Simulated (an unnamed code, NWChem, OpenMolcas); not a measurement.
A correction line for HF/3-21G: atomisation enthalpy at 298 K

The atomisation enthalpy at 298 K in kJ/mol of 6 O-containing molecules: x at HF/3-21G, y from tabulated heats of molecules and atoms (CRC Handbook of Chemistry and Physics). Shapes, held fixed at every level: PBE0-D4/def2-TZVP. Flexible molecules stand in one conformer, not always the lowest. Computed values hold a harmonic thermal term (PBE0-D4/def2-TZVP) and the atoms' spin-orbit lowering. Programs: unnamed code, NWChem 7.3.0, OpenMolcas 26.06. A level may come from different programs for different species; with the same settings they agree closely.

| molecule | x (kJ/mol) | y (kJ/mol) |
| --- | --- | --- |
| C3H6O (oxetane) | 2499 | 3788 |
| C3H6O (propionaldehyde) | 2606 | ? |
| C3H6O2 (methyl acetate) | 2800 | 4370 |
| C3H6O3 (1,3,5-trioxane) | 2820 | 4672 |
| C3H8O (1-propanol) | 3013 | 4399 |
| C3H8O2 (dimethoxymethane) | 3099 | 4742 |

Q: Fit y = c + s·x to the known rows and predict y for C3H6O (propionaldehyde).

A: 
1. Means of the 5 rows: x = 2846.20, y = 4394.2.
2. Σ(Δx)² = 215099, Σ(Δx·Δy) = 293037, so the slope is 293037/215099 = 1.3623.
3. Intercept: 4394.2 − (1.3623) × 2846.20 = 516.8. The largest residual of the fit is 313.
4. C3H6O (propionaldehyde): 516.8 + 1.3623 × 2606 = 4067 kJ/mol.

The tabulated heats give 3893 kJ/mol, so the prediction is off by +174 kJ/mol, within the largest residual. Uncorrected, HF/3-21G misses C3H6O (propionaldehyde) by -1287 kJ/mol, and the other rows by 1548 on average. The line removes about 85 % of this miss. Hartree–Fock lacks correlation, which doesn't scale simply with the atomisation energy. Left out in turn, the other rows are missed by 267 kJ/mol on average.

Time and hardware: 44 timed runs behind this, on 1 to 4 threads of various AMD EPYC, Arm Neoverse and Intel Xeon processors (where recorded). Of these: PBE0-D4/def2-TZVP vibrational analysis in the unnamed code (3 runs, 11 to 13 atoms), 2.2 to 2.4 min each on 2 to 4 threads. Each time covers all that its run computed. Some hosts were shared with other jobs. The unnamed code was a development build.
